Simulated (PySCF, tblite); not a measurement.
# C5H11F: bond homolysis, part 2 of 4

tblite 0.8.0 and PySCF 2.14.0. Atoms count from 0. The steps go on from the part before.

### 10 Single point (C₅H₁₀F radical, [CH2][C@H](CC)CF): M06-2X/def2-TZVP

Geometry: GFN2-xTB.

What the job is given:

```
{"job": {"kind": "sp", "xc": "M06-2X", "basis": "def2-TZVP", "grid": 3}, "charge": 0, "multiplicity": 2}
C      2.063442    -0.126488     0.458893
C      0.814172    -0.733598    -0.161150
C     -0.473493     0.040381     0.235934
C     -0.491751     1.400672    -0.324694
C     -1.694300    -0.745591    -0.256465
F     -1.751384    -1.982937     0.338557
H      2.213494     0.890070     0.103922
H      1.983192    -0.104908     1.543321
H      2.937585    -0.716020     0.192669
H      0.903413    -0.731522    -1.249307
H      0.701937    -1.766728     0.172236
H     -0.505615     0.081273     1.330242
H     -0.111133     2.232422     0.232408
H     -0.778976     1.555805    -1.346736
H     -1.648648    -0.915953    -1.336852
H     -2.624768    -0.230516     0.002508
```

What it wrote:

```text
coarse grid: 55920 points
cycle   1  E = -296.2536031811  dE =  6.832e-01  |g| = 3.465e-01  |ddm| = 1.952e+00
cycle   2  E = -296.2618233755  dE = -8.220e-03  |g| = 3.759e-01  |ddm| = 5.383e-01
cycle   3  E = -296.3049948043  dE = -4.317e-02  |g| = 3.779e-02  |ddm| = 2.712e-01
cycle   4  E = -296.3057103294  dE = -7.155e-04  |g| = 1.797e-02  |ddm| = 5.580e-02
cycle   5  E = -296.3059004522  dE = -1.901e-04  |g| = 5.946e-03  |ddm| = 2.028e-02
cycle   6  E = -296.3059329447  dE = -3.249e-05  |g| = 1.858e-03  |ddm| = 1.071e-02
cycle   7  E = -296.3059372067  dE = -4.262e-06  |g| = 7.193e-04  |ddm| = 4.103e-03
final grid: 182936 points
cycle   8  E = -296.3070149558  dE = -8.147e-06  |g| = 1.538e-03  |ddm| = 1.108e-02
cycle   9  E = -296.3070151457  dE = -1.898e-07  |g| = 1.525e-03  |ddm| = 2.113e-03
cycle  10  E = -296.3070160331  dE = -8.874e-07  |g| = 1.546e-04  |ddm| = 1.074e-03
cycle  11  E = -296.3070160488  dE = -1.572e-08  |g| = 1.052e-04  |ddm| = 2.525e-04
cycle  12  E = -296.3070160546  dE = -5.761e-09  |g| = 2.346e-05  |ddm| = 1.329e-04
converged SCF energy = -296.3070160546
```

Wall time 50 s (1 thread of Arm Neoverse V2, shared host); peak memory 1 GiB.

### 11 Optimising the geometry with GFN2-xTB

This step treats C₅H₁₀F radical, labelled `CC[C](C)CF` (the label fixes atoms and charge, not where charge and spin sit).

What the job is given:

```
{"job": {"kind": "relax", "xc": "GFN2-xTB", "basis": "xTB"}, "charge": 0, "multiplicity": 2}
C      2.042300    -0.079200     0.456200
C      0.769800    -0.664700    -0.201700
C     -0.498100     0.011900     0.260700
C     -0.617800     1.465300    -0.283300
C     -1.723800    -0.782800    -0.224800
F     -1.776300    -2.017000     0.355500
H      2.194800     0.950100     0.106700
H      1.941600    -0.051100     1.550000
H      2.909900    -0.671700     0.202500
H      0.857400    -0.622400    -1.261600
H      0.706000    -1.731100     0.093000
H     -1.574800     1.888900     0.021700
H      0.168900     2.065800     0.167100
H     -0.531000     1.465700    -1.356900
H     -1.676000    -0.940000    -1.315000
H     -2.668700    -0.277400     0.034700
```

What it wrote:

```text
step      E/eV     max force
  0    -556.47997    3.134
  1    -556.68713    1.556
  2    -556.73249    0.670
  3    -556.75046    0.277
  4    -556.76166    0.344
  5    -556.77485    0.432
  6    -556.80048    0.567
  7    -556.83438    0.494
  8    -556.85689    0.300
  9    -556.87061    0.264
 10    -556.88272    0.265
 11    -556.88781    0.215
 12    -556.89392    0.139
 13    -556.89744    0.144
 14    -556.89987    0.166
 15    -556.90195    0.142
 16    -556.90437    0.134
 17    -556.90673    0.136
 18    -556.90858    0.101
 19    -556.90975    0.088
 20    -556.91067    0.074
 21    -556.91180    0.097
 22    -556.91311    0.104
 23    -556.91423    0.082
 24    -556.91494    0.066
 25    -556.91541    0.067
 26    -556.91596    0.061
 27    -556.91669    0.066
 28    -556.91745    0.063
 29    -556.91815    0.066
 30    -556.91887    0.072
 31    -556.91981    0.093
 32    -556.92100    0.102
 33    -556.92197    0.068
 34    -556.92252    0.051
 35    -556.92290    0.051
 36    -556.92329    0.054
 37    -556.92376    0.065
 38    -556.92421    0.059
 39    -556.92452    0.044
 40    -556.92476    0.035
 41    -556.92499    0.040
 42    -556.92527    0.041
 43    -556.92554    0.034
 44    -556.92574    0.036
 45    -556.92592    0.039
 46    -556.92611    0.037
 47    -556.92635    0.037
 48    -556.92661    0.041
 49    -556.92689    0.044
 50    -556.92718    0.041
 51    -556.92748    0.045
 52    -556.92771    0.036
 53    -556.92784    0.025
 54    -556.92792    0.020
 55    -556.92797    0.018
 56    -556.92804    0.017
 57    -556.92809    0.019
 58    -556.92814    0.020
 59    -556.92820    0.023
 60    -556.92831    0.033
 61    -556.92852    0.051
 62    -556.92889    0.064
 63    -556.92942    0.061
 64    -556.93007    0.076
 65    -556.93090    0.088
 66    -556.93216    0.103
 67    -556.93385    0.128
 68    -556.93526    0.190
 69    -556.93655    0.193
 70    -556.93920    0.160
 71    -556.94070    0.096
 72    -556.94254    0.121
 73    -556.94378    0.225
 74    -556.94593    0.079
 75    -556.94741    0.067
 76    -556.94883    0.153
 77    -556.94999    0.098
 78    -556.95105    0.099
 79    -556.95214    0.217
 80    -556.95419    0.057
 81    -556.95504    0.053
 82    -556.95589    0.144
 83    -556.95662    0.062
 84    -556.95707    0.048
 85    -556.95812    0.047
 86    -556.95854    0.061
 87    -556.95898    0.061
 88    -556.95942    0.049
 89    -556.95986    0.049
 90    -556.96021    0.047
 91    -556.96021    0.077
 92    -556.96053    0.027
 93    -556.96060    0.021
 94    -556.96071    0.019
 95    -556.96077    0.020
 96    -556.96086    0.022
 97    -556.96089    0.016
 98    -556.96092    0.014
 99    -556.96095    0.016
100    -556.96100    0.021
101    -556.96107    0.023
102    -556.96113    0.020
103    -556.96121    0.027
104    -556.96135    0.038
105    -556.96166    0.054
106    -556.96239    0.079
107    -556.96378    0.139
108    -556.96562    0.181
109    -556.96795    0.287
110    -556.96856    0.219
111    -556.97510    0.133
112    -556.97600    0.249
113    -556.97839    0.098
114    -556.98091    0.154
115    -556.98465    0.101
116    -556.98412    0.250
117    -556.98858    0.099
118    -556.99052    0.102
119    -556.99362    0.192
120    -556.99652    0.130
121    -556.99870    0.088
122    -557.00012    0.153
123    -557.00087    0.072
124    -557.00146    0.079
125    -557.00204    0.063
126    -557.00275    0.057
127    -557.00352    0.069
128    -557.00392    0.105
129    -557.00449    0.045
130    -557.00480    0.039
131    -557.00515    0.025
132    -557.00532    0.021
133    -557.00540    0.015
134    -557.00544    0.014
135    -557.00546    0.010
136    -557.00548    0.010
```

Along the way: (not every step is listed)

| step | energy from step 0 (eV) | largest force (eV/Å) |
| --- | --- | --- |
| 0 | 0.0000 | 3.1341 |
| 1 | -0.2072 | 1.5561 |
| 2 | -0.2525 | 0.6705 |
| 3 | -0.2705 | 0.2773 |
| 4 | -0.2817 | 0.3436 |
| 5 | -0.2949 | 0.4317 |
| 6 | -0.3205 | 0.5672 |
| 7 | -0.3544 | 0.4937 |
| 8 | -0.3769 | 0.3000 |
| 20 | -0.4307 | 0.0735 |
| 32 | -0.4410 | 0.1023 |
| 44 | -0.4458 | 0.0364 |
| 56 | -0.4481 | 0.0174 |
| 68 | -0.4553 | 0.1899 |
| 80 | -0.4742 | 0.0572 |
| 92 | -0.4806 | 0.0269 |
| 104 | -0.4814 | 0.0376 |
| 116 | -0.5041 | 0.2502 |
| 128 | -0.5240 | 0.1050 |
| 131 | -0.5252 | 0.0249 |
| 132 | -0.5254 | 0.0211 |
| 133 | -0.5254 | 0.0149 |
| 134 | -0.5255 | 0.0144 |
| 135 | -0.5255 | 0.0105 |
| 136 | -0.5255 | 0.0099 |

Close pairs (by a distance rule), those that changed most:

| bond | before (Å) | after (Å) | change (Å) |
| --- | --- | --- | --- |
| C2–C3 | 1.556 | 1.483 | -0.073 |
| C2–C4 | 1.539 | 1.478 | -0.062 |
| C4–F5 | 1.365 | 1.411 | +0.046 |
| C1–H9 | 1.064 | 1.093 | +0.029 |
| C1–C2 | 1.510 | 1.485 | -0.025 |
| C1–H10 | 1.108 | 1.093 | -0.015 |
| C0–H7 | 1.099 | 1.087 | -0.012 |
| C0–H6 | 1.098 | 1.087 | -0.011 |

The next job starts from the end point, and lists it.

### 12 Vibrational analysis with GFN2-xTB

What the job is given:

```
{"job": {"kind": "ir", "xc": "GFN2-xTB", "basis": "xTB"}, "charge": 0, "multiplicity": 2}
C      1.794255    -0.434057     0.474598
C      0.869833    -0.484232    -0.758228
C     -0.471382     0.079061    -0.461320
C     -0.693365     1.545817    -0.471774
C     -1.508148    -0.775286     0.153988
F     -1.442748    -0.748156     1.562717
H      1.943950     0.594987     0.790192
H      1.350143    -0.985345     1.299003
H      2.760141    -0.873309     0.237177
H      1.340360     0.082390    -1.566047
H      0.777185    -1.526581    -1.075098
H     -1.672174     1.787504    -0.891222
H     -0.683796     1.949823     0.547278
H      0.076002     2.055968    -1.045825
H     -1.394412    -1.830365    -0.112593
H     -2.521473    -0.427979    -0.077919
```

What it wrote:

```text
mode    cm-1     km/mol
  1      40.0      4.53
  2      51.0      1.13
  3      82.1      1.65
  4     139.9      4.54
  5     209.1      0.05
  6     282.0      3.13
  7     375.8      0.51
  8     416.6      1.84
  9     518.4      9.97
 10     796.6      8.06
 11     825.2      7.73
 12     835.1    106.17
 13     937.7      4.82
 14     974.7      3.32
 15     991.5      4.48
 16    1021.7      2.00
 17    1054.6     13.88
 18    1061.0      0.21
 19    1193.6      0.11
 20    1221.5      0.58
 21    1287.3      7.87
 22    1295.8      3.67
 23    1311.6      6.10
 24    1329.1     30.24
 25    1392.3      9.56
 26    1397.9      0.78
 27    1432.4      0.22
 28    1459.3      4.05
 29    1474.8      4.32
 30    1484.2      1.71
 31    1492.5      2.95
 32    1501.0      2.37
 33    2904.7     13.31
 34    2921.6     33.67
 35    2946.8     15.47
 36    2954.6     52.56
 37    2957.6     41.93
 38    2973.8     32.92
 39    3031.0     44.80
 40    3040.0     23.03
 41    3046.4     40.22
 42    3051.1     18.81
ZPE 357.168  H(298)-E 381.549  G(298)-E 270.673 kJ/mol  S 371.88 J/(mol K)
```

The strongest bands and the atoms that carry them (share of the mass-weighted mode):

| cm⁻¹ | km/mol | atoms |
| --- | --- | --- |
| 835 | 106.2 | C4 61 %, F5 37 % |
| 1329 | 30.2 | C2 50 %, H14 10 % |
| 2922 | 33.7 | H15 93 % |
| 2955 | 52.6 | H9 58 %, H10 26 % |
| 2958 | 41.9 | H10 60 %, H9 33 % |
| 2974 | 32.9 | H11 88 % |
| 3031 | 44.8 | H8 93 % |
| 3046 | 40.2 | H6 83 % |

### 13 Single point (C5H10F radical, CC[C](C)CF): M06-2X/def2-TZVP

Geometry: GFN2-xTB.

The job, as its differences from that of step 12:

```diff
@@ -1,2 +1,2 @@
-{"job": {"kind": "ir", "xc": "GFN2-xTB", "basis": "xTB"}, "charge": 0, "multiplicity": 2}
+{"job": {"kind": "sp", "xc": "M06-2X", "basis": "def2-TZVP", "grid": 3}, "charge": 0, "multiplicity": 2}
 C      1.794255    -0.434057     0.474598
```

What it wrote:

```text
coarse grid: 55920 points
cycle   1  E = -296.2563920017  dE =  6.819e-01  |g| = 3.631e-01  |ddm| = 1.970e+00
cycle   2  E = -296.2603418749  dE = -3.950e-03  |g| = 4.193e-01  |ddm| = 6.702e-01
cycle   3  E = -296.3134902437  dE = -5.315e-02  |g| = 3.962e-02  |ddm| = 3.654e-01
cycle   4  E = -296.3143711630  dE = -8.809e-04  |g| = 2.097e-02  |ddm| = 7.015e-02
cycle   5  E = -296.3146447025  dE = -2.735e-04  |g| = 6.414e-03  |ddm| = 2.521e-02
cycle   6  E = -296.3146891813  dE = -4.448e-05  |g| = 2.079e-03  |ddm| = 1.504e-02
cycle   7  E = -296.3146943771  dE = -5.196e-06  |g| = 7.430e-04  |ddm| = 5.622e-03
final grid: 182936 points
cycle   8  E = -296.3157115466  dE = -9.000e-06  |g| = 1.593e-03  |ddm| = 1.290e-02
cycle   9  E = -296.3157115114  dE =  3.526e-08  |g| = 1.766e-03  |ddm| = 2.366e-03
cycle  10  E = -296.3157125244  dE = -1.013e-06  |g| = 1.456e-04  |ddm| = 1.251e-03
cycle  11  E = -296.3157125345  dE = -1.010e-08  |g| = 9.555e-05  |ddm| = 2.601e-04
cycle  12  E = -296.3157125394  dE = -4.862e-09  |g| = 1.698e-05  |ddm| = 1.303e-04
converged SCF energy = -296.3157125394
```

Run time: 51 s. Hardware: 1 thread of Arm Neoverse V2, shared host; peak memory 1 GiB.

### 14 Relaxing the molecule with GFN2-xTB

This step treats C4H8F radical, labelled `CC[CH]CF` (the label fixes atoms and charge, not where charge and spin sit).

What the job is given:

```
{"job": {"kind": "relax", "xc": "GFN2-xTB", "basis": "xTB"}, "charge": 0, "multiplicity": 2}
C      2.042300    -0.079200     0.456200
C      0.769800    -0.664700    -0.201700
C     -0.498100     0.011900     0.260700
C     -1.723100    -0.764400    -0.256700
F     -1.768500    -2.019100     0.375600
H      2.183400     0.942500     0.109000
H      1.930600    -0.054300     1.533900
H      2.912400    -0.655900     0.208700
H      0.875800    -0.626600    -1.268200
H      0.703500    -1.729800     0.105200
H     -0.560500     0.027700     1.345600
H     -1.677000    -0.963600    -1.315600
H     -2.673500    -0.276900     0.030300
```

What it wrote:

```text
step      E/eV     max force
  0    -470.25314    2.648
  1    -470.37699    1.585
  2    -470.43655    0.631
  3    -470.46149    0.443
  4    -470.48379    0.502
  5    -470.50910    0.531
  6    -470.53726    0.449
  7    -470.56055    0.374
  8    -470.58004    0.321
  9    -470.59245    0.224
 10    -470.59967    0.207
 11    -470.60516    0.176
 12    -470.60925    0.149
 13    -470.61165    0.112
 14    -470.61284    0.076
 15    -470.61370    0.083
 16    -470.61469    0.092
 17    -470.61580    0.123
 18    -470.61684    0.104
 19    -470.61773    0.075
 20    -470.61853    0.070
 21    -470.61949    0.089
 22    -470.62053    0.091
 23    -470.62158    0.093
 24    -470.62239    0.089
 25    -470.62314    0.081
 26    -470.62399    0.082
 27    -470.62500    0.082
 28    -470.62588    0.075
 29    -470.62641    0.045
 30    -470.62668    0.052
 31    -470.62692    0.053
 32    -470.62716    0.042
 33    -470.62735    0.035
 34    -470.62749    0.031
 35    -470.62763    0.036
 36    -470.62782    0.040
 37    -470.62804    0.043
 38    -470.62826    0.048
 39    -470.62848    0.052
 40    -470.62876    0.056
 41    -470.62919    0.062
 42    -470.62971    0.061
 43    -470.63013    0.046
 44    -470.63037    0.030
 45    -470.63048    0.025
 46    -470.63055    0.018
 47    -470.63060    0.013
 48    -470.63062    0.008
```

Step by step: (not every step is listed)

| step | energy from step 0 (eV) | largest force (eV/Å) |
| --- | --- | --- |
| 0 | 0.0000 | 2.6484 |
| 1 | -0.1239 | 1.5851 |
| 2 | -0.1834 | 0.6310 |
| 3 | -0.2084 | 0.4432 |
| 4 | -0.2307 | 0.5019 |
| 5 | -0.2560 | 0.5306 |
| 6 | -0.2841 | 0.4490 |
| 7 | -0.3074 | 0.3742 |
| 8 | -0.3269 | 0.3212 |
| 11 | -0.3520 | 0.1761 |
| 14 | -0.3597 | 0.0759 |
| 17 | -0.3627 | 0.1234 |
| 20 | -0.3654 | 0.0697 |
| 23 | -0.3684 | 0.0932 |
| 26 | -0.3709 | 0.0816 |
| 29 | -0.3733 | 0.0448 |
| 32 | -0.3740 | 0.0417 |
| 35 | -0.3745 | 0.0357 |
| 38 | -0.3751 | 0.0478 |
| 41 | -0.3761 | 0.0617 |
| 43 | -0.3770 | 0.0463 |
| 44 | -0.3772 | 0.0296 |
| 45 | -0.3773 | 0.0251 |
| 46 | -0.3774 | 0.0177 |
| 47 | -0.3775 | 0.0135 |
| 48 | -0.3775 | 0.0083 |

Distances of close pairs at the start and the end, largest changes first:

| bond | before (Å) | after (Å) | change (Å) |
| --- | --- | --- | --- |
| C2–C3 | 1.540 | 1.472 | -0.068 |
| C1–C2 | 1.510 | 1.477 | -0.033 |
| C1–H8 | 1.072 | 1.098 | +0.026 |
| C0–C1 | 1.548 | 1.523 | -0.024 |
| C3–H11 | 1.078 | 1.097 | +0.018 |
| C0–H7 | 1.073 | 1.087 | +0.014 |
| C3–H12 | 1.106 | 1.093 | -0.013 |
| C2–H10 | 1.087 | 1.076 | -0.011 |

The next job starts from the end point, and lists it.

### 15 Vibrational analysis with GFN2-xTB

What the job is given:

```
{"job": {"kind": "ir", "xc": "GFN2-xTB", "basis": "xTB"}, "charge": 0, "multiplicity": 2}
C      2.017176    -0.056094     0.469671
C      0.823524    -0.772650    -0.147921
C     -0.474958    -0.260140     0.334628
C     -1.733972    -0.780784    -0.221710
F     -2.031037    -2.061202     0.287699
H      1.987615     1.004439     0.231187
H      2.008052    -0.164543     1.551484
H      2.948748    -0.469139     0.090930
H      0.864116    -0.698826    -1.242758
H      0.892235    -1.849445     0.073638
H     -0.506852     0.347143     1.221836
H     -1.680369    -0.927263    -1.307240
H     -2.597122    -0.163705     0.041585
```

What it wrote:

```text
mode    cm-1     km/mol
  1      12.0      4.98
  2      31.3      2.47
  3     214.6      0.19
  4     248.7      3.06
  5     303.5      8.72
  6     421.8     12.66
  7     537.4     17.13
  8     782.5      8.30
  9     843.1    105.77
 10     880.4     11.46
 11     972.4      4.24
 12    1038.5      1.06
 13    1086.4      0.74
 14    1116.8      2.96
 15    1182.8      0.26
 16    1208.0      0.83
 17    1211.3      3.74
 18    1277.4      6.74
 19    1293.3      6.77
 20    1362.6      3.96
 21    1413.4      1.88
 22    1432.8      0.85
 23    1444.7      9.98
 24    1500.1      3.14
 25    1503.7      3.25
 26    2835.3     16.45
 27    2900.3     20.37
 28    2914.6     39.44
 29    2959.6     30.08
 30    3039.0     35.28
 31    3040.8     34.33
 32    3045.5     23.66
 33    3122.1     25.69
ZPE 282.179  H(298)-E 303.027  G(298)-E 199.569 kJ/mol  S 347.00 J/(mol K)
```

The strongest bands and the atoms that carry them (share of the mass-weighted mode):

| cm⁻¹ | km/mol | atoms |
| --- | --- | --- |
| 843 | 105.8 | C3 60 %, F4 37 % |
| 2900 | 20.4 | H8 81 %, H9 12 % |
| 2915 | 39.4 | H11 91 % |
| 2960 | 30.1 | H12 93 % |
| 3039 | 35.3 | H5 73 %, H6 15 % |
| 3041 | 34.3 | H7 50 %, H6 39 % |
| 3046 | 23.7 | H6 40 %, H7 39 %, H5 19 % |
| 3122 | 25.7 | H10 92 % |

### 16 Single point (C4H8F radical, CC[CH]CF): M06-2X/def2-TZVP

Geometry: GFN2-xTB.

The job, as its differences from that of step 15:

```diff
@@ -1,2 +1,2 @@
-{"job": {"kind": "ir", "xc": "GFN2-xTB", "basis": "xTB"}, "charge": 0, "multiplicity": 2}
+{"job": {"kind": "sp", "xc": "M06-2X", "basis": "def2-TZVP", "grid": 3}, "charge": 0, "multiplicity": 2}
 C      2.017176    -0.056094     0.469671
```

What it wrote:

```text
coarse grid: 45800 points
cycle   1  E = -256.9483138627  dE =  5.199e-01  |g| = 3.492e-01  |ddm| = 1.722e+00
cycle   2  E = -256.9492476984  dE = -9.338e-04  |g| = 4.145e-01  |ddm| = 6.200e-01
cycle   3  E = -257.0003815489  dE = -5.113e-02  |g| = 3.394e-02  |ddm| = 3.244e-01
cycle   4  E = -257.0011020883  dE = -7.205e-04  |g| = 1.789e-02  |ddm| = 4.743e-02
cycle   5  E = -257.0013073466  dE = -2.053e-04  |g| = 5.995e-03  |ddm| = 2.090e-02
cycle   6  E = -257.0013426180  dE = -3.527e-05  |g| = 1.735e-03  |ddm| = 9.463e-03
cycle   7  E = -257.0013462749  dE = -3.657e-06  |g| = 7.082e-04  |ddm| = 3.940e-03
final grid: 149200 points
cycle   8  E = -257.0024242061  dE = -6.985e-06  |g| = 1.442e-03  |ddm| = 9.723e-03
cycle   9  E = -257.0024242844  dE = -7.834e-08  |g| = 1.487e-03  |ddm| = 1.817e-03
cycle  10  E = -257.0024251036  dE = -8.192e-07  |g| = 1.576e-04  |ddm| = 9.229e-04
cycle  11  E = -257.0024251146  dE = -1.099e-08  |g| = 9.697e-05  |ddm| = 1.754e-04
cycle  12  E = -257.0024251197  dE = -5.078e-09  |g| = 1.762e-05  |ddm| = 1.206e-04
converged SCF energy = -257.0024251197
```

Wall time 28 s (1 thread of Arm Neoverse V2, shared host); peak memory 0.86 GiB.

### 17 Single point (CH₃ radical): M06-2X/def2-TZVP

Geometry: GFN2-xTB.

What the job is given:

```
{"job": {"kind": "sp", "xc": "M06-2X", "basis": "def2-TZVP", "grid": 3}, "charge": 0, "multiplicity": 2}
C     -0.629916     1.721969    -0.371095
H     -1.603040     1.814994     0.057461
H      0.233066     1.974295     0.204327
H     -0.519571     1.375531    -1.374705
```

What it wrote:

```text
coarse grid: 12600 points
cycle   1  E = -39.8186486585  dE = -1.546e-01  |g| = 8.560e-02  |ddm| = 8.096e-01
cycle   2  E = -39.8226924900  dE = -4.044e-03  |g| = 3.950e-02  |ddm| = 1.027e-01
cycle   3  E = -39.8235151247  dE = -8.226e-04  |g| = 1.597e-02  |ddm| = 3.272e-02
cycle   4  E = -39.8236843154  dE = -1.692e-04  |g| = 2.706e-03  |ddm| = 1.279e-02
cycle   5  E = -39.8236955032  dE = -1.119e-05  |g| = 5.328e-04  |ddm| = 5.149e-03
cycle   6  E = -39.8236959221  dE = -4.189e-07  |g| = 4.346e-05  |ddm| = 1.162e-03
final grid: 43544 points
cycle   7  E = -39.8238784616  dE = -2.071e-06  |g| = 5.244e-04  |ddm| = 2.003e-03
cycle   8  E = -39.8238785991  dE = -1.375e-07  |g| = 3.254e-04  |ddm| = 5.457e-04
cycle   9  E = -39.8238786576  dE = -5.850e-08  |g| = 7.178e-05  |ddm| = 2.158e-04
cycle  10  E = -39.8238786661  dE = -8.515e-09  |g| = 1.499e-05  |ddm| = 1.018e-04
converged SCF energy = -39.8238786661
```

Run time: 1 s. Hardware: 1 thread of Arm Neoverse V2, shared host.

(Continued in part 3 of 4.)
